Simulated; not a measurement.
CH$_{4}$, charge -1, doublet, at the geometry of the source list (a state made from the parent by changing its charge; the spin is typed, not shown lowest) (a gas-phase anion, which may not be bound at this level); the program with R2SCAN/cc-pVDZ.

Input for the program:
Input:
```yaml
crystal:
  periodic: [false, false, false]
  atoms:
    - {symbol: C, position_ang: [-0.00000000, -0.00000000, 0.00000000]}
    - {symbol: H, position_ang: [-0.70640000, -0.28200000, -0.76870000]}
    - {symbol: H, position_ang: [0.11510000, 1.07520000, 0.00700000]}
    - {symbol: H, position_ang: [-0.36470000, -0.32970000, 0.96310000]}
    - {symbol: H, position_ang: [0.95600000, -0.46350000, -0.20140000]}
basis:
  gaussian:
    orbitals: cc-pVDZ
hamiltonian:
  xc: r2scan
total_charge: -1
magnetization: {spin_polarized: true, initial_magnetization: 1}
accuracy: high
```

Output, abridged:

```
Functional definition: r2SCAN
774 factors; integrals over basis functions are off by at most 2.8e-9 eV
mean field evaluation 1: about -1096.8844 eV, gradient 9.1e0 eV
mean field evaluation 2: about -1096.6088 eV, gradient 1.2e1 eV
mean field evaluation 4: about -1097.3817 eV, gradient 4.5e-2 eV
mean field evaluation 8: about -1097.3731 eV, gradient 1.9e-3 eV
mean field evaluation 16: about -1097.3731 eV, gradient 4.8e-8 eV
mean field -1097.37313198 eV, -40.3277187740 hartree, gradient 4.8e-8 eV, S^2 0.753507; 0 other end points of the search recorded, 0 dependent functions left out
reference -1097.37313338 eV, -40.3277188256 hartree; 6, 5 occupied and 28, 29 virtual orbitals, 774 factors
Total energy: -1097.37313338 eV, -40.3277188256 hartree
```
